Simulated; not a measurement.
Spectroscopic constants of HCl, closed-shell singlet (the spin of the measured ground state).

Seven points along R, fitted to fifth degree in 1/R; most abundant isotopes. In def2 and cc sets the state is the lowest found near the PBE0 minimum, followed along R. The singlet is held restricted.

Correlated levels freeze the cores.

Programs: an electronic-structure code (Gaussian orbitals). Each number belongs to the level named beside it.

Energies at CCSD/def2-TZVPP:

```tsv
R (Å)	E (hartree)
1.188478	-460.31836813
1.220426	-460.32156349
1.249819	-460.32303591
1.283045	-460.32327366
1.316271	-460.32224310
1.354609	-460.31976203
1.399337	-460.31547510
```

### Question
With a reduced mass of 0.9796 u, find the minimum, the force constant and the constants.

### Answer
A fifth-degree polynomial in 1/R puts the minimum at r_e = 1.2720 Å with force constant 532 N/m. Then ω_e = (1/2πc)√(k/μ) = 3035 cm⁻¹ and B_e = h/(8π²cμr_e²) = 10.64 cm⁻¹; the cubic and quartic terms give α_e = 0.30 and ω_e x_e = 53 cm⁻¹.

The program is a code for electronic structure.
